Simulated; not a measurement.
## Molecular dynamics of C5H9Cl

input.yaml

```yaml
crystal:
  periodic: [false, false, false]
  atoms:
    - { symbol: C, position_ang: [0.588928, -1.923021, -0.561588] }
    - { symbol: C, position_ang: [0.666234, -0.454253, -0.106405] }
    - { symbol: C, position_ang: [0.272016, 0.682674, -1.052216] }
    - { symbol: C, position_ang: [-0.626507, 0.347718, 0.143067] }
    - { symbol: C, position_ang: [-0.693248, 1.295075, 1.347244] }
    - { symbol: Cl, position_ang: [-1.83351, 2.729241, 1.031386] }
    - { symbol: H, position_ang: [0.470964, -2.593291, 0.30533] }
    - { symbol: H, position_ang: [1.510502, -2.208669, -1.094552] }
    - { symbol: H, position_ang: [-0.26523, -2.075354, -1.238931] }
    - { symbol: H, position_ang: [1.498033, -0.23545, 0.578031] }
    - { symbol: H, position_ang: [0.852152, 1.611516, -1.013782] }
    - { symbol: H, position_ang: [-0.099477, 0.420747, -2.049021] }
    - { symbol: H, position_ang: [-1.572147, -0.163081, -0.081259] }
    - { symbol: H, position_ang: [0.297477, 1.729948, 1.575253] }
    - { symbol: H, position_ang: [-1.087988, 0.7855, 2.246743] }
basis:
  gaussian: { orbitals: STO-3G }
hamiltonian:
  xc: b3lyp
md:
  timestep: 3.0
  n_steps: 120
  ensemble: nve
  temperature: 700.0
  initial_velocities: maxwell_boltzmann
  seed: 16382
scf:
  lower_state_search: "off"
```

Run as:

```bash
$ dft run input.yaml --threads 1 --pin off --max-ram 2048MiB --backend cpu --events-out ev --progress --plain --runs-dir out
```

It starts from a relaxed structure.

Output, in part (warnings, step lines):

```
md step     0: t =     0.00 fs  T =   700.0 K  F+E_penalty+E_count = -17653.70737711 eV  E_kin = 1.176266 eV  conserved = -17652.53111112 eV  (13 SCF iters)
md step     1: t =     3.00 fs  T =   570.0 K  F+E_penalty+E_count = -17651.99578151 eV  E_kin = 0.957858 eV  conserved = -17651.03792373 eV  (15 SCF iters)
md step     2: t =     6.00 fs  T =   487.2 K  F+E_penalty+E_count = -17649.10347711 eV  E_kin = 0.818758 eV  conserved = -17648.28471869 eV  (17 SCF iters)
md step     3: t =     9.00 fs  T =   927.7 K  F+E_penalty+E_count = -17649.76396581 eV  E_kin = 1.558959 eV  conserved = -17648.20500725 eV  (16 SCF iters)
md step     4: t =    12.00 fs  T =  6085.4 K  F+E_penalty+E_count = -17647.66670824 eV  E_kin = 10.225824 eV  conserved = -17637.44088468 eV  (16 SCF iters)
md step     5: t =    15.00 fs  T = 33296.4 K  F+E_penalty+E_count = -17640.49294847 eV  E_kin = 55.950565 eV  conserved = -17584.54238382 eV  (26 SCF iters)
md step     6: t =    18.00 fs  T = 44580.9 K  F+E_penalty+E_count = -17630.72711133 eV  E_kin = 74.912810 eV  conserved = -17555.81430095 eV  (44 SCF iters)
md step     7: t =    21.00 fs  T = 44398.1 K  F+E_penalty+E_count = -17623.74658643 eV  E_kin = 74.605668 eV  conserved = -17549.14091811 eV  (39 SCF iters)
md step     8: t =    24.00 fs  T = 52021.9 K  F+E_penalty+E_count = -17615.71104599 eV  E_kin = 87.416619 eV  conserved = -17528.29442677 eV  (57 SCF iters)
md step     9: t =    27.00 fs  T = 62531.2 K  F+E_penalty+E_count = -17614.03054690 eV  E_kin = 105.076226 eV  conserved = -17508.95432060 eV  (50 SCF iters)
md step    10: t =    30.00 fs  T = 63772.3 K  F+E_penalty+E_count = -17616.11262891 eV  E_kin = 107.161744 eV  conserved = -17508.95088490 eV  (46 SCF iters)
md step    11: t =    33.00 fs  T = 335421.2 K  F+E_penalty+E_count = -17580.12797346 eV  E_kin = 563.634988 eV  conserved = -17016.49298530 eV  (87 SCF iters)
md step    12: t =    36.00 fs  T = 1296676.2 K  F+E_penalty+E_count = -17596.34404651 eV  E_kin = 2178.908772 eV  conserved = -15417.43527495 eV  (313 SCF iters)
md step    13: t =    39.00 fs  T = 1330569.7 K  F+E_penalty+E_count = -17601.15226867 eV  E_kin = 2235.862680 eV  conserved = -15365.28958854 eV  (175 SCF iters)
md step    14: t =    42.00 fs  T = 1334307.7 K  F+E_penalty+E_count = -17599.22223049 eV  E_kin = 2242.143871 eV  conserved = -15357.07835931 eV  (128 SCF iters)
md step    15: t =    45.00 fs  T = 1338434.6 K  F+E_penalty+E_count = -17591.67833000 eV  E_kin = 2249.078750 eV  conserved = -15342.59958048 eV  (190 SCF iters)
md step    16: t =    48.00 fs  T = 1337465.2 K  F+E_penalty+E_count = -17590.28955358 eV  E_kin = 2247.449745 eV  conserved = -15342.83980873 eV  (244 SCF iters)
md step    17: t =    51.00 fs  T = 1336969.0 K  F+E_penalty+E_count = -17589.48011501 eV  E_kin = 2246.615872 eV  conserved = -15342.86424293 eV  (193 SCF iters)
md step    18: t =    54.00 fs  T = 1336726.9 K  F+E_penalty+E_count = -17589.02072678 eV  E_kin = 2246.209124 eV  conserved = -15342.81160318 eV  (466 SCF iters)
md step    19: t =    57.00 fs  T = 1335869.4 K  F+E_penalty+E_count = -17587.54433252 eV  E_kin = 2244.768151 eV  conserved = -15342.77618110 eV  (413 SCF iters)
md step    20: t =    60.00 fs  T = 1335671.4 K  F+E_penalty+E_count = -17587.15039689 eV  E_kin = 2244.435469 eV  conserved = -15342.71492793 eV  (678 SCF iters)
md step    21: t =    63.00 fs  T = 1335817.4 K  F+E_penalty+E_count = -17587.43747128 eV  E_kin = 2244.680844 eV  conserved = -15342.75662681 eV  (265 SCF iters)
md step    22: t =    66.00 fs  T = 1335178.3 K  F+E_penalty+E_count = -17586.36565402 eV  E_kin = 2243.606945 eV  conserved = -15342.75870883 eV  (450 SCF iters)
md step    23: t =    69.00 fs  T = 1334566.2 K  F+E_penalty+E_count = -17585.29768311 eV  E_kin = 2242.578316 eV  conserved = -15342.71936715 eV  (355 SCF iters)
md step    24: t =    72.00 fs  T = 1333957.1 K  F+E_penalty+E_count = -17584.14144656 eV  E_kin = 2241.554739 eV  conserved = -15342.58670728 eV  (350 SCF iters)
md step    25: t =    75.00 fs  T = 1334021.9 K  F+E_penalty+E_count = -17584.34936139 eV  E_kin = 2241.663760 eV  conserved = -15342.68560111 eV  (247 SCF iters)
md step    26: t =    78.00 fs  T = 1334448.9 K  F+E_penalty+E_count = -17584.83389597 eV  E_kin = 2242.381263 eV  conserved = -15342.45263320 eV  (337 SCF iters)
md step    27: t =    81.00 fs  T = 1334643.3 K  F+E_penalty+E_count = -17584.50197897 eV  E_kin = 2242.707898 eV  conserved = -15341.79408121 eV  (291 SCF iters)
md step    28: t =    84.00 fs  T = 1335243.4 K  F+E_penalty+E_count = -17585.68455346 eV  E_kin = 2243.716203 eV  conserved = -15341.96835008 eV  (281 SCF iters)
md step    29: t =    87.00 fs  T = 1340811.4 K  F+E_penalty+E_count = -17583.02028589 eV  E_kin = 2253.072582 eV  conserved = -15329.94770339 eV  (368 SCF iters)
md step    30: t =    90.00 fs  T = 1364683.6 K  F+E_penalty+E_count = -17577.43531646 eV  E_kin = 2293.187022 eV  conserved = -15284.24829405 eV  (480 SCF iters)
md step    31: t =    93.00 fs  T = 1367401.0 K  F+E_penalty+E_count = -17572.26349339 eV  E_kin = 2297.753241 eV  conserved = -15274.51025208 eV  (387 SCF iters)
md step    32: t =    96.00 fs  T = 1365265.1 K  F+E_penalty+E_count = -17569.19117053 eV  E_kin = 2294.164214 eV  conserved = -15275.02695627 eV  (514 SCF iters)
md step    33: t =    99.00 fs  T = 1363934.8 K  F+E_penalty+E_count = -17566.84047996 eV  E_kin = 2291.928771 eV  conserved = -15274.91170918 eV  (434 SCF iters)
md step    34: t =   102.00 fs  T = 1363981.5 K  F+E_penalty+E_count = -17566.97877933 eV  E_kin = 2292.007240 eV  conserved = -15274.97153964 eV  (341 SCF iters)
md step    35: t =   105.00 fs  T = 1365419.3 K  F+E_penalty+E_count = -17569.73516147 eV  E_kin = 2294.423216 eV  conserved = -15275.31194543 eV  (536 SCF iters)
md step    36: t =   108.00 fs  T = 1381984.2 K  F+E_penalty+E_count = -17562.31323498 eV  E_kin = 2322.258639 eV  conserved = -15240.05459576 eV  (334 SCF iters)
md step    37: t =   111.00 fs  T = 1439890.2 K  F+E_penalty+E_count = -17564.02032380 eV  E_kin = 2419.562685 eV  conserved = -15144.45763896 eV  (606 SCF iters)
md step    38: t =   114.00 fs  T = 1440073.8 K  F+E_penalty+E_count = -17564.50074082 eV  E_kin = 2419.871202 eV  conserved = -15144.62953925 eV  (536 SCF iters)
md step    39: t =   117.00 fs  T = 1439399.5 K  F+E_penalty+E_count = -17563.36874242 eV  E_kin = 2418.738172 eV  conserved = -15144.63057071 eV  (858 SCF iters)
md step    40: t =   120.00 fs  T = 1439162.4 K  F+E_penalty+E_count = -17563.06345252 eV  E_kin = 2418.339630 eV  conserved = -15144.72382248 eV  (482 SCF iters)
md step    41: t =   123.00 fs  T = 1439147.4 K  F+E_penalty+E_count = -17563.01476451 eV  E_kin = 2418.314483 eV  conserved = -15144.70028195 eV  (638 SCF iters)
md step    42: t =   126.00 fs  T = 1438634.5 K  F+E_penalty+E_count = -17562.08488560 eV  E_kin = 2417.452662 eV  conserved = -15144.63222316 eV  (823 SCF iters)
md step    43: t =   129.00 fs  T = 1438331.8 K  F+E_penalty+E_count = -17561.59199117 eV  E_kin = 2416.943936 eV  conserved = -15144.64805506 eV  (459 SCF iters)
md step    44: t =   132.00 fs  T = 1438388.8 K  F+E_penalty+E_count = -17561.66542980 eV  E_kin = 2417.039700 eV  conserved = -15144.62573022 eV  (400 SCF iters)
Error: SIGTERM received: run cancelled behind 1343 evaluations of the mean field
```

The calculation hadn't finished when its time ran out. The conserved energy changed by up to 170000 meV per atom, so the integration failed: the time step of 3 fs is too long for the fastest motions that this run met, and the later frames carry no physical meaning.

Parted: C1–C2 1.54 → 13.93 Å, C1–H7 1.10 → 16.82 Å, C1–H8 1.10 → 44.77 Å, C1–H9 1.10 → 39.90 Å, C2–C3 1.53 → 71.26 Å, C2–C4 1.54 → 18.39 Å. It ends as C + C + C + C2 + Cl + H + H + H + H + H + H + H + H + H. Pairs count as bonded within 1.25 times the sum of covalent radii (0.12 Å more for H–H).

Last frame:

```xyz
15
Properties=species:S:1:pos:R:3
C -1.790 -0.233 -1.361
C -8.545 -11.809 -5.146
C 39.824 14.443 40.117
C 1.714 2.706 -0.419
C 0.997 3.069 1.051
Cl -1.448 2.755 -0.150
H -11.759 -12.581 4.215
H 26.558 -33.375 -11.483
H -20.024 -35.715 -2.139
H 43.525 24.803 38.234
H 32.278 62.069 2.757
H -379.336 1.034 -461.880
H -45.172 -31.173 6.439
H 13.911 -16.715 -27.908
H -53.146 -60.007 81.795
```

Time of the run: 15 min on 1 CPU thread of a shared host.
